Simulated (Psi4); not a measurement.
# H2O (water) at MP2/cc-pVTZ (density fitting, density fitting for correlation, sweep point 3)

What is the vertical electron affinity of H2O (water) at MP2/cc-pVTZ (density fitting, density fitting for correlation, sweep point 3)? The job is set up through a Python script.

The calculation is run with Psi4 1.11.

4 further runs of the same task are left out: 4 set aside as unsound or not needed.

### Step 1. The system as given

H2O: 3 atoms, total charge 0, spin state singlet. As SMILES, `O`. Geometry: relaxed at PBE0-D4/def2-TZVP.

Bond lengths: O1–H2 0.960 Å, O1–H3 0.960 Å. Angles: H2–O1–H3 105.1°.

### Step 2. The energy at MP2/cc-pVTZ (density fitting, density fitting for correlation, sweep point 3)

calc.py

```python
import psi4

psi4.set_memory(1600000000)
psi4.set_num_threads(1)
psi4.core.set_output_file('h2o.out', False)

mol = psi4.geometry("""
0 1
O     -0.302700     0.200200    -0.140600
H      0.466500     0.548400     0.315300
H     -0.163800    -0.748600    -0.174700
symmetry c1
""")

options = {'basis': 'cc-pVTZ', 'puream': True, 'scf_type': 'df', 'num_frozen_docc': 1, 'd_convergence': 0.0001, 'e_convergence': 0.0001}
psi4.set_options(options)

e_tot = psi4.energy("mp2", molecule=mol)
print('E =', round(e_tot, 9))
```

Launch:

```sh
$ python calc.py
```

h2o.out:

```text
[...]
  Running in c1 symmetry.
[...]
  Nuclear repulsion =    9.171300754468179
[...]
  Multiplicity = 1
[...]
  Nalpha       = 5
  Nbeta        = 5
[...]
    Number of basis functions: 58
[...]
   @DF-RHF iter   1:   -75.97863915740500   -4.80568e-01   7.78267e-03 ADIIS/DIIS
[...]
   @DF-RHF iter   5:   -76.05700787141890   -2.47991e-05   1.90413e-05 DIIS
[...]
    Orbital Energies [Eh]
    ---------------------
    Doubly Occupied:
       1A    -20.554839     2A     -1.344042     3A     -0.709542
       4A     -0.576198     5A     -0.503953
[...]
  @DF-RHF Final Energy:   -76.05700787141890
   => Energetics <=
    Nuclear Repulsion Energy =              9.1713007544681791
    One-Electron Energy =                -123.0796576683285082
    Two-Electron Energy =                  37.8513490424414201
    Total Energy =                        -76.0570078714189037
[...]
 Multipole Moments:
 ------------------------------------------------------------------------------------
     Multipole            Electronic (a.u.)      Nuclear  (a.u.)        Total (a.u.)
 ------------------------------------------------------------------------------------
 L = 1.  Multiply by 2.5417464519 to convert [e a0] to [Debye]
 Dipole X            :         -0.1518076            0.8318109            0.6800033
 Dipole Y            :          0.0916832           -0.5024246           -0.4107414
 Dipole Z            :          0.0000000            0.0000000            0.0000000
 Magnitude           :                                                    0.7944262
[...]
```

The script printed:

```text
E = -76.318539264
```

It took 1.6 s on 1 thread of Intel Xeon Platinum 8488C (Sapphire Rapids), shared host; peak memory 0.21 GiB.

### Step 3. The doublet anion

calc.py

```python
import psi4

psi4.set_memory(1600000000)
psi4.set_num_threads(1)
psi4.set_output_file('run.log', False)

geom = psi4.geometry("""
-1 2
O     -0.302700     0.200200    -0.140600
H      0.466500     0.548400     0.315300
H     -0.163800    -0.748600    -0.174700
symmetry c1
""")

psi4.set_options({
    'basis': 'cc-pVTZ',
    'reference': 'uhf',
    'puream': True,
    'scf_type': 'df',
    'num_frozen_docc': 1,
    'd_convergence': 0.0001,
    'e_convergence': 0.0001,
    'maxiter': 150,
})

result = psi4.energy('mp2')
print(f'mp2 energy: {result:.10f} Eh')
for k, v in sorted(psi4.core.scalar_variables().items()):
    print(f'{k:45s} {v:18.10f}')
```

Launch:

```sh
$ python calc.py
```

run.log:

```text
[...]
  Running in c1 symmetry.
[...]
  Nuclear repulsion =    9.171300754468179
[...]
  Multiplicity = 2
[...]
  Nalpha       = 6
  Nbeta        = 5
[...]
    Number of basis functions: 58
[...]
   @DF-UHF iter   1:   -75.80124062417066   -3.03170e-01   9.33398e-03 DIIS/ADIIS
[...]
   @DF-UHF iter   5:   -75.92019482703870   -4.90355e-05   2.51027e-05 DIIS
[...]
   @S^2 Observed:                7.529946799E-01
[...]
    Orbital Energies [Eh]
    ---------------------
    Alpha Occupied:
       1A    -20.261183     2A     -1.072415     3A     -0.417530
       4A     -0.304238     5A     -0.222335     6A      0.130830
    Alpha Virtual:
       7A      0.388295     8A      0.801666     9A      0.852938
      10A      0.894276    11A      1.032826    12A      1.046561
      13A      1.066421    14A      1.130911    15A      1.223879
      16A      1.384120    17A      1.464923    18A      1.804491
      19A      1.831920    20A      2.309091    21A      2.326045
      22A      2.344278    23A      2.448693    24A      2.504178
      25A      2.882334    26A      3.246912    27A      3.655896
[...]
  @DF-UHF Final Energy:   -75.92019482703870
   => Energetics <=
    Nuclear Repulsion Energy =              9.1713007544681791
    One-Electron Energy =                -125.8225181600180917
    Two-Electron Energy =                  40.7310225785112152
    Total Energy =                        -75.9201948270386993
  UHF NO Occupations:
  HONO-2 :    4  A 1.9996715
  HONO-1 :    5  A 1.9988994
[...]
 Multipole Moments:
 ------------------------------------------------------------------------------------
     Multipole            Electronic (a.u.)      Nuclear  (a.u.)        Total (a.u.)
 ------------------------------------------------------------------------------------
 L = 1.  Multiply by 2.5417464519 to convert [e a0] to [Debye]
 Dipole X            :         -1.1594733            0.8318109           -0.3276623
 Dipole Y            :          0.7000713           -0.5024246            0.1976467
 Dipole Z            :          0.0000000            0.0000000            0.0000000
 Magnitude           :                                                    0.3826576
[...]
```

Standard output:

```text
mp2 energy: -76.1973302578 Eh
CURRENT CORRELATION ENERGY                         -0.2771354308
CURRENT ENERGY                                    -76.1973302578
CURRENT REFERENCE ENERGY                          -75.9201948270
CUSTOM SCS-MP2 CORRELATION ENERGY                  -0.2707134536
CUSTOM SCS-MP2 TOTAL ENERGY                       -76.1909082806
DD SOLVATION ENERGY                                 0.0000000000
HF KINETIC ENERGY                                  76.3321199136
HF POTENTIAL ENERGY                              -152.2523147406
HF TOTAL ENERGY                                   -75.9201948270
HF VIRIAL RATIO                                     1.9946035157
MP2 CORRELATION ENERGY                             -0.2771354308
MP2 DOUBLES ENERGY                                 -0.2771354308
MP2 OPPOSITE-SPIN CORRELATION ENERGY               -0.2057711269
MP2 SAME-SPIN CORRELATION ENERGY                   -0.0713643039
MP2 SINGLES ENERGY                                 -0.0000000000
MP2 TOTAL ENERGY                                  -76.1973302578
NUCLEAR REPULSION ENERGY                            9.1713007545
ONE-ELECTRON ENERGY                              -125.8225181600
PCM POLARIZATION ENERGY                             0.0000000000
PE ENERGY                                           0.0000000000
SCF ITERATION ENERGY                              -75.9201948270
SCF ITERATIONS                                      5.0000000000
SCF TOTAL ENERGY                                  -75.9201948270
SCS-MP2 CORRELATION ENERGY                         -0.2707134536
SCS-MP2 TOTAL ENERGY                              -76.1909082806
TWO-ELECTRON ENERGY                                40.7310225785
```

Wall time 1.8 s (1 thread of Intel Xeon Platinum 8488C (Sapphire Rapids), shared host); peak memory 0.2 GiB.

### Step 4. Results

At MP2/cc-pVTZ (density fitting, density fitting for correlation, sweep point 3), 1 core orbital frozen:

| quantity | value |
| --- | --- |
| singlet H2O: total energy | -76.31854 Eh |
| singlet H2O: HOMO energy (Hartree–Fock orbitals) | -13.71 eV |
| singlet H2O: LUMO energy (Hartree–Fock orbitals) | 3.87 eV |
| singlet H2O: HOMO–LUMO gap (Hartree–Fock orbitals) | 17.58 eV |
| singlet H2O: correlation energy (1 core orbital frozen) | -261.5 mEh |
| doublet anion: total energy | -76.19733 Eh |
| doublet anion: HOMO energy (Hartree–Fock orbitals) (highest over α and β) | 3.56 eV |
| doublet anion: LUMO energy (Hartree–Fock orbitals) (lowest over α and β) | 10.57 eV |
| doublet anion: correlation energy (1 core orbital frozen) | -277.1 mEh |
| doublet anion: ⟨S²⟩ of the reference determinant | 0.753 |
| vertical electron affinity (to the doublet anion) | -3.298 eV |

In words: The anion lies 3.30 eV (76 kcal/mol) above the neutral: the electron isn't bound at this level, and such a value depends on the basis. Without diffuse functions anions come out too high. The HOMO (doublet anion) lies at positive energy, 3.56 eV: the electron is unbound at this level or held by a compact basis; values depend on the basis.
